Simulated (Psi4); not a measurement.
# HF/6-311++G(3df,3pd) (sweep point 9) run of C2H− (SMILES [C-]#C)

What is the vertical singlet–triplet gap of C2H− at HF/6-311++G(3df,3pd) (sweep point 9)? Input form: a Python script.

The results are computed with Psi4 1.11.

## (1) The structure to begin with

The species is C2H− (3 atoms), meant as a singlet with charge -1. As SMILES, `[C-]#C`. The shape is that of a PBE0-D4/def2-TZVPD optimisation.

Bond lengths: C1–C2 1.239 Å, C2–H3 1.071 Å. Angles: C1–C2–H3 180.0°.

## (2) A single-point energy at HF/6-311++G(3df,3pd) (sweep point 9)

job.py reads:

```python
import psi4

psi4.set_memory('1600 MB')
psi4.set_num_threads(1)
psi4.core.set_output_file('c2h.out', False)

molecule = psi4.geometry("""
-1 1
C      1.18996054     1.69395050     0.84206196
C     -0.05631384    -0.08012439    -0.03949528
H     -1.13364670    -1.61382611    -0.80256669
units bohr
symmetry c1
""")

psi4.set_options({
    'basis': '6-311++G(3df,3pd)',
    'reference': 'rhf',
    'puream': True,
    'scf_type': 'pk',
})

energy_value, wavefunction = psi4.energy('hf', molecule=molecule, return_wfn=True)
print(f'hf energy: {energy_value:.10f} Eh')
for k, v in sorted(psi4.core.scalar_variables().items()):
    print(f'{k:45s} {v:18.10f}')
```

The run is started by

```sh
python job.py
```

c2h.out, cut to the lines that bear on the results:

```text
[...]
  Running in c1 symmetry.
[...]
  Nuclear repulsion =   19.721480025166684
[...]
  Multiplicity = 1
[...]
  Nalpha       = 7
  Nbeta        = 7
[...]
    Number of basis functions: 96
[...]
   @RHF iter   1:   -76.10923328059019   -9.59438e-01   4.60708e-03 DIIS/ADIIS
[...]
   @RHF iter   7:   -76.23224152201757   -4.34599e-07   9.82231e-07 DIIS
[...]
    Orbital Energies [Eh]
    ---------------------
    Doubly Occupied:
       1A    -10.963474     2A    -10.957831     3A     -0.741800
       4A     -0.475401     5A     -0.169132     6A     -0.127720
       7A     -0.127720
[...]
  @RHF Final Energy:   -76.23224152201757
   => Energetics <=
    Nuclear Repulsion Energy =             19.7214800251666844
    One-Electron Energy =                -144.7811153889382751
    Two-Electron Energy =                  48.8273938417540165
    Total Energy =                        -76.2322415220175742
[...]
 Multipole Moments:
 ------------------------------------------------------------------------------------
     Multipole            Electronic (a.u.)      Nuclear  (a.u.)        Total (a.u.)
 ------------------------------------------------------------------------------------
 L = 1.  Multiply by 2.5417464519 to convert [e a0] to [Debye]
 Dipole X            :         -0.2741769            1.4078964            1.1337196
 Dipole Y            :         -0.1118584            0.5744680            0.4626096
 Dipole Z            :          0.0000000           -0.0000000            0.0000000
 Magnitude           :                                                    1.2244704
[...]
```

Standard output:

```text
hf energy: -76.2322415220 Eh
CURRENT ENERGY                                    -76.2322415220
CURRENT REFERENCE ENERGY                          -76.2322415220
DD SOLVATION ENERGY                                 0.0000000000
HF KINETIC ENERGY                                  76.1355007860
HF POTENTIAL ENERGY                              -152.3677423080
HF TOTAL ENERGY                                   -76.2322415220
HF VIRIAL RATIO                                     2.0012706390
NUCLEAR REPULSION ENERGY                           19.7214800252
ONE-ELECTRON ENERGY                              -144.7811153889
PCM POLARIZATION ENERGY                             0.0000000000
PE ENERGY                                           0.0000000000
SCF ITERATION ENERGY                              -76.2322415220
SCF ITERATIONS                                      7.0000000000
SCF TOTAL ENERGY                                  -76.2322415220
TWO-ELECTRON ENERGY                                48.8273938418
```

It took 2.7 s on 1 thread of Intel Xeon Platinum 8375C at 2.90GHz (Ice Lake), shared host; peak memory 0.35 GiB.

## (3) The triplet, same level

job.py reads:

```python
import psi4

psi4.set_memory(1600000000)
psi4.set_num_threads(1)
psi4.core.set_output_file('output.dat', False)

m = psi4.geometry("""
-1 3
C      1.18996054     1.69395050     0.84206196
C     -0.05631384    -0.08012439    -0.03949528
H     -1.13364670    -1.61382611    -0.80256669
units bohr
symmetry c1
""")

options = {'basis': '6-311++G(3df,3pd)', 'reference': 'uhf', 'puream': True, 'scf_type': 'pk', 'maxiter': 150}
psi4.set_options(options)

result = psi4.energy("scf", molecule=m)
print('E =', round(result, 9))
```

The run is started by

```sh
python job.py
```

output.dat, cut to the lines that bear on the results:

```text
[...]
  Running in c1 symmetry.
[...]
  Nuclear repulsion =   19.721480025166684
[...]
  Multiplicity = 3
[...]
  Nalpha       = 8
  Nbeta        = 6
[...]
    Number of basis functions: 96
[...]
   @UHF iter   1:   -75.90491468115405   -7.55119e-01   5.11942e-03 DIIS/ADIIS
[...]
   @UHF iter  18:   -76.07316034931081   -1.65028e-07   5.43633e-07 DIIS
[...]
   @S^2 Observed:                2.346202457E+00
[...]
    Orbital Energies [Eh]
    ---------------------
    Alpha Occupied:
       1A    -11.084026     2A    -11.035692     3A     -0.835861
       4A     -0.531511     5A     -0.402076     6A     -0.256284
       7A     -0.236505     8A      0.094534
    Alpha Virtual:
       9A      0.162373    10A      0.214052    11A      0.264570
      12A      0.267291    13A      0.269845    14A      0.286292
      15A      0.317103    16A      0.339126    17A      0.384761
      18A      0.423572    19A      0.515247    20A      0.616881
      21A      0.618901    22A      0.622579    23A      0.680591
      24A      0.684118    25A      0.695072    26A      0.725610
[...]
  @UHF Final Energy:   -76.07316034931081
   => Energetics <=
    Nuclear Repulsion Energy =             19.7214800251666844
    One-Electron Energy =                -143.5223179177803274
    Two-Electron Energy =                  47.7276775433028320
    Total Energy =                        -76.0731603493108111
  UHF NO Occupations:
  HONO-2 :    6  A 1.8900039
  HONO-1 :    7  A 1.0000000
[...]
 Multipole Moments:
 ------------------------------------------------------------------------------------
     Multipole            Electronic (a.u.)      Nuclear  (a.u.)        Total (a.u.)
 ------------------------------------------------------------------------------------
 L = 1.  Multiply by 2.5417464519 to convert [e a0] to [Debye]
 Dipole X            :         -2.6538803            1.4078964           -1.2459838
 Dipole Y            :         -1.0836667            0.5744680           -0.5091987
 Dipole Z            :          0.0000000           -0.0000000            0.0000000
 Magnitude           :                                                    1.3460160
[...]
```

On the terminal:

```text
E = -76.073160349
```

It took 4.2 s on 1 thread of Intel Xeon Platinum 8375C at 2.90GHz (Ice Lake), shared host; peak memory 0.35 GiB.

## (4) Results

At HF/6-311++G(3df,3pd) (sweep point 9):

```
                                                      quantity         value
                                         singlet: total energy  -76.23224 Eh
                                          singlet: HOMO energy      -3.48 eV
                                          singlet: LUMO energy       4.27 eV
singlet: HOMO–LUMO gap (to an unbound level, set by the basis)       7.74 eV
                                         triplet: total energy  -76.07316 Eh
                   triplet: HOMO energy (highest over α and β)       2.57 eV
                    triplet: LUMO energy (lowest over α and β)       4.42 eV
                                                 triplet: ⟨S²⟩         2.346
              vertical energy of the triplet above the singlet      4.329 eV
```

**Reading.** At this shape the triplet lies 4.33 eV (100 kcal/mol) above the singlet. For an anion a state so high probably lies above electron detachment. ⟨S²⟩ (triplet) is 2.35 where a pure triplet has 2.00: the reference is spin-contaminated. The HOMO (triplet) lies at positive energy, 2.57 eV: the electron is unbound at this level or held by a compact basis; values depend on the basis.
